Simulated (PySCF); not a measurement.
# NO2F (SMILES O=[N+]([O-])F) at LRC-wPBEh/def2-mTZVPP (sfX2C, density fitting with cc-pvdz-jkfit, max memory mb 1860)

Wanted: the energy of NO2F. The job is set up through a Python script.

The results are computed with PySCF 2.14.0.

### 1 The structure to begin with

NO2F has 4 atoms, charge 0, and is taken as a singlet. SMILES: `O=[N+]([O-])F`. Geometry: optimised at TPSS/x2c-TZVPall.

Bond lengths: O1–N2 1.183 Å, N2–O3 1.183 Å, N2–F4 1.524 Å. Angles: O1–N2–O3 136.9°, O1–N2–F4 111.5°, O3–N2–F4 111.6°.

### 2 A single-point energy at LRC-wPBEh/def2-mTZVPP (sfX2C, density fitting with cc-pvdz-jkfit, max memory mb 1860)

Contents of mol.xyz:

```xyz
4

O      0.219241     0.458149     1.176574
N      0.148225    -0.088284     0.129304
O      0.571689    -1.079742    -0.358519
F     -0.718480     0.692021    -0.851243
```

Contents of run.py:

```python
from pyscf import gto, dft

mol = gto.Mole()
mol.atom = 'mol.xyz'
mol.spin = 0
mol.verbose = 3
mol.max_memory = 1860
mol.charge = 0
mol.basis = 'def2-mtzvpp'
mol.build()

mf = dft.RKS(mol)
mf.xc = 'lrc-wpbeh'
mf = mf.x2c()
mf = mf.density_fit(auxbasis='cc-pvdz-jkfit')
mf.kernel()

e_final = mf.e_tot
print('Final energy', e_final)
dip = mf.dip_moment()
pop, q = mf.mulliken_pop()
```

Run with:

```
$ OMP_NUM_THREADS=1 python run.py
```

Standard output:

```text
converged SCF energy = -304.942079150456
Final energy -304.9420791504565
Dipole moment(X, Y, Z, Debye):  0.43696, -0.39364,  0.49409
 ** Mulliken pop  **
pop of  0 O 1s            0.79986
pop of  0 O 2s            1.16943
pop of  0 O 3s            0.61854
pop of  0 O 4s            0.98179
pop of  0 O 5s            0.24362
pop of  0 O 2px           0.64039
pop of  0 O 2py           0.66359
pop of  0 O 2pz           0.54052
pop of  0 O 3px           0.63479
pop of  0 O 3py           0.63976
pop of  0 O 3pz           0.50651
pop of  0 O 4px           0.19262
pop of  0 O 4py           0.16875
pop of  0 O 4pz           0.12843
pop of  0 O 3dxy          0.00176
pop of  0 O 3dyz          0.00959
pop of  0 O 3dz^2         0.01024
pop of  0 O 3dxz          0.00575
pop of  0 O 3dx2-y2       0.00163
pop of  0 O 4dxy          0.00085
pop of  0 O 4dyz         -0.00283
pop of  0 O 4dz^2         0.00411
pop of  0 O 4dxz          0.00292
pop of  0 O 4dx2-y2      -0.00196
pop of  1 N 1s            0.82299
pop of  1 N 2s            1.14766
pop of  1 N 3s            0.60840
pop of  1 N 4s            0.70650
pop of  1 N 5s            0.01230
pop of  1 N 2px           0.45642
pop of  1 N 2py           0.49458
pop of  1 N 2pz           0.48959
pop of  1 N 3px           0.49906
pop of  1 N 3py           0.43600
pop of  1 N 3pz           0.43074
pop of  1 N 4px           0.08849
pop of  1 N 4py           0.05716
pop of  1 N 4pz           0.05466
pop of  1 N 3dxy          0.01663
pop of  1 N 3dyz          0.02954
pop of  1 N 3dz^2         0.02493
pop of  1 N 3dxz          0.02243
pop of  1 N 3dx2-y2       0.01524
pop of  1 N 4dxy          0.07318
pop of  1 N 4dyz          0.11980
pop of  1 N 4dz^2         0.11838
pop of  1 N 4dxz          0.09515
pop of  1 N 4dx2-y2       0.06616
pop of  2 O 1s            0.79986
pop of  2 O 2s            1.16943
pop of  2 O 3s            0.61854
pop of  2 O 4s            0.98178
pop of  2 O 5s            0.24363
pop of  2 O 2px           0.60900
pop of  2 O 2py           0.54033
pop of  2 O 2pz           0.69520
pop of  2 O 3px           0.60243
pop of  2 O 3py           0.51267
pop of  2 O 3pz           0.66596
pop of  2 O 4px           0.18403
pop of  2 O 4py           0.13506
pop of  2 O 4pz           0.17066
pop of  2 O 3dxy          0.00720
pop of  2 O 3dyz          0.00769
pop of  2 O 3dz^2         0.00365
pop of  2 O 3dxz          0.00274
pop of  2 O 3dx2-y2       0.00769
pop of  2 O 4dxy          0.00186
pop of  2 O 4dyz         -0.00491
pop of  2 O 4dz^2         0.00040
pop of  2 O 4dxz          0.00115
pop of  2 O 4dx2-y2       0.00460
pop of  3 F 1s            0.78199
pop of  3 F 2s            1.18726
pop of  3 F 3s            0.63057
pop of  3 F 4s            1.00125
pop of  3 F 5s            0.33150
pop of  3 F 2px           0.73679
pop of  3 F 2py           0.76422
pop of  3 F 2pz           0.72742
pop of  3 F 3px           0.68787
pop of  3 F 3py           0.70642
pop of  3 F 3pz           0.68015
pop of  3 F 4px           0.32401
pop of  3 F 4py           0.32577
pop of  3 F 4pz           0.30203
pop of  3 F 3dxy          0.00111
pop of  3 F 3dyz          0.00146
pop of  3 F 3dz^2         0.00059
pop of  3 F 3dxz          0.00165
pop of  3 F 3dx2-y2       0.00048
pop of  3 F 4dxy         -0.00098
pop of  3 F 4dyz          0.00157
pop of  3 F 4dz^2        -0.00180
pop of  3 F 4dxz          0.00007
pop of  3 F 4dx2-y2       0.00138
 ** Mulliken atomic charges  **
charge of    0O =      0.03937
charge of    1N =      0.11403
charge of    2O =      0.03939
charge of    3F =     -0.19279
```

Run time: 8.4 s. Hardware: 1 thread of Intel Xeon at 2.50GHz (Skylake/Cascade Lake), shared host; peak memory 0.36 GiB.

### 3 What came out

At LRC-wPBEh/def2-mTZVPP (sfX2C, density fitting with cc-pvdz-jkfit, max memory mb 1860):

```
     quantity          value
 total energy  -304.94208 Eh
dipole moment         0.77 D
  HOMO energy      -12.48 eV
  LUMO energy       -1.13 eV
HOMO–LUMO gap       11.34 eV
```
